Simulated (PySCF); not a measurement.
**B3LYP/ANO-RCC-VDZP (sfX2C) run of C3H6NS− (SMILES NC/C=C/[S-])**

What is the vertical ionisation energy of C3H6NS− at B3LYP/ANO-RCC-VDZP (sfX2C)? 

The calculation is run with PySCF 2.14.0.

## Step 1: Starting point

C3H6NS−: 11 atoms, total charge -1, spin state singlet. SMILES: `NC/C=C/[S-]`. Geometry: relaxed at GFN2-xTB. This is one conformer, not always the lowest.

Bond lengths: N1–C2 1.483 Å, C2–C3 1.494 Å, C3–C4 1.344 Å, C4–S5 1.701 Å, N1–H6 1.019 Å, N1–H7 1.018 Å, C2–H8 1.095 Å, C2–H9 1.099 Å, C3–H10 1.084 Å, C4–H11 1.094 Å. Some angles: N1–C2–C3 114.2°, C2–C3–C4 123.7°, C3–C4–S5 126.7°, N1–C2–H8 106.4°, N1–C2–H9 105.9°, C3–C2–H8 110.5°, C3–C2–H9 111.3°, C2–N1–H6 107.5°, C2–N1–H7 107.3°, C2–C3–H10 116.5°.

## Step 2: The energy at B3LYP/ANO-RCC-VDZP (sfX2C)

The input, calc.py:

```python
# NC/C=C/[S-]
from pyscf import gto, dft

mol = gto.M(
    atom='''
N     -1.241153     2.019701     2.504416
C      0.164368    -0.301922     1.805350
C      1.161312    -0.300448    -0.836809
C      0.035716    -1.505885    -2.768279
S      0.955313    -1.476254    -5.848079
H     -0.093012     3.522790     2.143800
H     -2.712853     2.188208     1.276208
H     -1.142642    -1.882375     2.085634
H      1.700942    -0.474208     3.190878
H      2.805884     0.866477    -1.192701
H     -1.633876    -2.656048    -2.360419
''',
    charge=-1,
    max_memory=1860,
    basis='ano-rcc-vdzp',
    unit='bohr',
    verbose=3,
    spin=0,
)

mf = dft.RKS(mol)
mf.xc = 'b3lyp'
mf = mf.x2c()
mf.conv_tol = 1e-10
mf.grids.level = 4
mf.kernel()
if not mf.converged:
    mf = mf.newton().run(mf.mo_coeff, mf.mo_occ)

etot = mf.e_tot
print('E(%s) = %.9f' % ('B3LYP', etot))
```

Started as:

```console
$ OMP_NUM_THREADS=1 python calc.py
```

The program printed:

```text
converged SCF energy = -572.143204405139
E(B3LYP) = -572.143204405
```

Wall time 68 s (1 thread of Arm Neoverse V1, shared host); peak memory 0.55 GiB.

## Step 3: Doublet neutral C3H6NS, same level

The input, mol.xyz:

```xyz
11
C3H6NS
N     -0.656790     1.068780     1.325280
C      0.086980    -0.159770     0.955350
C      0.614540    -0.158990    -0.442820
C      0.018900    -0.796880    -1.464910
S      0.505530    -0.781200    -3.094670
H     -0.049220     1.864180     1.134450
H     -1.435580     1.157950     0.675340
H     -0.604660    -0.996110     1.103670
H      0.900100    -0.250940     1.688540
H      1.484810     0.458520    -0.631150
H     -0.864610    -1.405520    -1.249080
```

The input, job.py:

```python
from pyscf import gto, dft

system = gto.M(
    atom='mol.xyz',
    charge=0,
    spin=1,
    max_memory=1860,
    basis='ano-rcc-vdzp',
    verbose=4,
)

myscf = dft.UKS(system)
myscf.xc = 'b3lyp'
myscf = myscf.sfx2c1e()
myscf.conv_tol = 1e-10
myscf.grids.level = 4
myscf.kernel()
if not myscf.converged:
    myscf = myscf.newton().run(myscf.mo_coeff, myscf.mo_occ)

e_tot = myscf.e_tot
print('Final energy', e_tot)
```

Started as:

```console
$ OMP_NUM_THREADS=1 python job.py
```

The program printed:

```text
PySCF version 2.14.0

[INPUT] num. atoms = 11
[INPUT] num. electrons = 47
[INPUT] charge = 0
[INPUT] spin (= nelec alpha-beta = 2S) = 1
[INPUT] symmetry False subgroup None
[INPUT] Mole.unit = angstrom
[INPUT] Symbol           X                Y                Z      unit          X                Y                Z       unit  Magmom
[INPUT]  1 N     -0.656790000000   1.068780000000   1.325280000000 AA   -1.241153221353   2.019701487413   2.504416238364 Bohr   0.0
[INPUT]  2 C      0.086980000000  -0.159770000000   0.955350000000 AA    0.164368378315  -0.301921542922   1.805349853103 Bohr   0.0
[INPUT]  3 C      0.614540000000  -0.158990000000  -0.442820000000 AA    1.161312292590  -0.300447556545  -0.836808522480 Bohr   0.0
[INPUT]  4 C      0.018900000000  -0.796880000000  -1.464910000000 AA    0.035715823754  -1.505884954143  -2.768278697137 Bohr   0.0
[INPUT]  5 S      0.505530000000  -0.781200000000  -3.094670000000 AA    0.955313247751  -1.476254048510  -5.848078745908 Bohr   0.0
[INPUT]  6 H     -0.049220000000   1.864180000000   1.134450000000 AA   -0.093012319851   3.522789646892   2.143799802013 Bohr   0.0
[INPUT]  7 H     -1.435580000000   1.157950000000   0.675340000000 AA   -2.712853029903   2.188208365940   1.276207640964 Bohr   0.0
[INPUT]  8 H     -0.604660000000  -0.996110000000   1.103670000000 AA   -1.142641798480  -1.882375089941   2.085634031899 Bohr   0.0
[INPUT]  9 H      0.900100000000  -0.250940000000   1.688540000000 AA    1.700942484721  -0.474207873698   3.190878150373 Bohr   0.0
[INPUT] 10 H      1.484810000000   0.458520000000  -0.631150000000 AA    2.805884247015   0.866477222636  -1.192700643519 Bohr   0.0
[INPUT] 11 H     -0.864610000000  -1.405520000000  -1.249080000000 AA   -1.633876104560  -2.656047862599  -2.360419107672 Bohr   0.0

nuclear repulsion = 197.249844085616
number of shells = 27
number of NR pGTOs = 442
number of NR cGTOs = 104
basis = ano-rcc-vdzp
ecp = {}

[... 38 lines left out ...]
WARN: HOMO -0.246558056122506 >= LUMO -0.246558056122502
[... 78 lines left out ...]
converged SCF energy = -572.07508305517  <S^2> = 0.76844659  2S+1 = 2.0183623
Final energy -572.0750830551702
```

Run time: 1.7 min. Hardware: 1 thread of Arm Neoverse V1, shared host; peak memory 0.57 GiB.

## Step 4: What came out

Level: B3LYP/ANO-RCC-VDZP (sfX2C).

| quantity | value |
| --- | --- |
| singlet C3H6NS−: total energy | -572.14320 Eh |
| singlet C3H6NS−: HOMO energy | 0.27 eV |
| singlet C3H6NS−: LUMO energy | 3.56 eV |
| singlet C3H6NS−: HOMO–LUMO gap (to an unbound level, set by the basis) | 3.29 eV |
| doublet neutral C3H6NS: total energy | -572.07508 Eh |
| doublet neutral C3H6NS: dipole moment | 2.01 D |
| doublet neutral C3H6NS: HOMO energy (highest over α and β) | -6.14 eV |
| doublet neutral C3H6NS: LUMO energy (lowest over α and β) | -4.00 eV |
| doublet neutral C3H6NS: ⟨S²⟩ | 0.768 |
| vertical detachment energy (to the doublet neutral) | 1.854 eV |

What this shows: The vertical ionisation energy comes to 1.85 eV (43 kcal/mol). Mulliken charges (singlet C3H6NS−) run from -0.78 on S5 to +0.37 on C2. The HOMO (singlet C3H6NS−) lies at positive energy, 0.27 eV; only total energies tell whether the electron is bound. Mulliken charges (doublet neutral C3H6NS) run from -0.24 on S5 to +0.35 on C2; they depend strongly on the basis.
